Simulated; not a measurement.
Breaking the C1–H2 bond in CH3 (SMILES [CH3]) (multiplicity 2 held, fragments rigid). Energies count from the point at 1.079 Å.
Geometry at that point (charge 0, multiplicity 2):
```
atom    x (Å)    y (Å)    z (Å)
----  -------  -------  -------
C      0.0000   0.0000   0.0000
H      1.0691  -0.1456  -0.0023
H     -0.6606  -0.8531   0.0045
H     -0.4085   0.9987  -0.0022
```

R- and RO- levels are restricted; in cc, def2 and unpolarised 6-31G sets they are followed outwards from rest. Unrestricted levels (U-) break spin symmetry where that is lower. Full CI gives the lowest state of the spin. Levels need not reach the same state.

Frozen-core correlation.

Programs: an electronic-structure code (Gaussian orbitals). Each number belongs to the level named beside it.

Problem. Give the energy at R = 3.453 Å at the level RO-MP2/6-31G.

Solution. 152.8 kcal/mol

Doubts at one or more of the structures used: a restricted determinant that unrestricted orbitals would lower (RO-MP2/6-31G).

The program is a first-principles code.
